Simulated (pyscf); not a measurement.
# Addition across a multiple bond or ene-type step: H₃C–Al (SMILES [CH3][Al]) [singlet] + H₂C=CH₂ (SMILES C=C) -> H₃C–CH₂–CH₂–Al (SMILES CC[CH2][Al]) [singlet]

Gas phase, singlet surface, charge 0. Bonds broken: Al1–C2. Bonds formed: Al1–C6, C2–C7. Optimised with ωB97X-D3(BJ)/def2-SVP in PySCF. MP2 and CC: frozen core, UHF for open shells. ΔMP2 is the change of the MP2 total energy from the triple- to the quadruple-zeta basis.

Transition state (Å):

```xyz
11

Al    -0.1036    -0.5880    -1.1342
C     -1.6799    -0.8798     0.5050
H     -1.1133    -1.7055     0.9697
H     -2.3952    -1.3396    -0.1989
H     -2.2776    -0.4217     1.3039
C      0.0211     1.4474    -0.6220
C     -0.9654     1.1328     0.3596
H     -0.2865     2.0428    -1.4901
H      1.0415     1.6568    -0.2791
H     -0.6697     1.0866     1.4113
H     -1.9936     1.4706     0.2038
```

One imaginary mode, 520i cm⁻¹; descent along it reached the two sides named, in the forms told below.

```json
[
 {"bond": "Al1–C2", "change": "breaks", "reactant side (Å)": "2.011", "saddle": "2.293", "product side": "3.1"},
 {"bond": "Al1–C6", "change": "forms", "reactant side (Å)": "2.8", "saddle": "2.103", "product side": "2.004"},
 {"bond": "C2–C7", "change": "forms", "reactant side (Å)": "3.1", "saddle": "2.141", "product side": "1.533"}
]
```

Electronic energies relative to the separated reactants (kcal/mol):

```json
[
 {"level": "ωB97X-D3(BJ)/def2-TZVP", "barrier": "17.4", "reaction energy": "-24.8", "reverse barrier": "42.2"},
 {"level": "PBE/def2-TZVP", "barrier": "10.1", "reaction energy": "-20.6", "reverse barrier": "30.6"},
 {"level": "r²SCAN/def2-TZVP", "barrier": "10.6", "reaction energy": "-21.9", "reverse barrier": "32.5"},
 {"level": "B3LYP-D3(BJ)/def2-TZVP", "barrier": "17.7", "reaction energy": "-20.1", "reverse barrier": "37.8"},
 {"level": "PBE0-D3(BJ)/def2-TZVP", "barrier": "11.5", "reaction energy": "-25.5", "reverse barrier": "37.1"},
 {"level": "M06-2X/def2-TZVP", "barrier": "15.3", "reaction energy": "-22.2", "reverse barrier": "37.5"},
 {"level": "ωB97M-D3(BJ)/def2-TZVP", "barrier": "18.5", "reaction energy": "-21.4", "reverse barrier": "40.0"},
 {"level": "HF/def2-TZVP", "barrier": "38.6", "reaction energy": "-14.4", "reverse barrier": "53.0"},
 {"level": "MP2/def2-QZVPP", "barrier": "15.9", "reaction energy": "-23.4", "reverse barrier": "39.2"},
 {"level": "CCSD/def2-TZVPP", "barrier": "23.3", "reaction energy": "-20.3", "reverse barrier": "43.7"},
 {"level": "CCSD(T)/def2-TZVPP", "barrier": "19.2", "reaction energy": "-20.6", "reverse barrier": "39.8"},
 {"level": "CCSD(T)/def2-TZVPP + ΔMP2(QZVPP)", "barrier": "19.1", "reaction energy": "-20.7", "reverse barrier": "39.8"}
]
```

With CCSD(T)/def2-TZVPP + ΔMP2(QZVPP) energies and thermal terms (ideal gas, 1 atm, RRHO with modes under 100 cm⁻¹ raised to 100, one conformer, R ln 2 for chiral ones without a mode under 150 cm⁻¹), in kcal/mol:

```
T (K)   ΔH‡   ΔG‡     ΔH     ΔG
-----  ----  ----  -----  -----
298    20.5  31.1  -17.1   -7.0
600    20.6  41.9  -17.1   +3.4
900    21.1  52.5  -16.5  +13.5
1200   21.6  62.9  -15.6  +23.4
```

On the reactant side the descent ends in a complex, 5.9 kcal/mol under the separated species and 23.3 kcal/mol under the saddle at ωB97X-D3(BJ)/def2-TZVP. On the product side the descent ends in a point that may be a rotor saddle (no frequency run), 2.4 kcal/mol over the lowest minimum found and 39.9 kcal/mol under the saddle at ωB97X-D3(BJ)/def2-TZVP. A second saddle found between the same reactants and product, which breaks a C–H bond of the methyl group instead of Al–C, lies far higher; the one shown still need not be the lowest. The CCSD(T) − MP2 part came from the unnamed code, without density fitting, on the same reference.
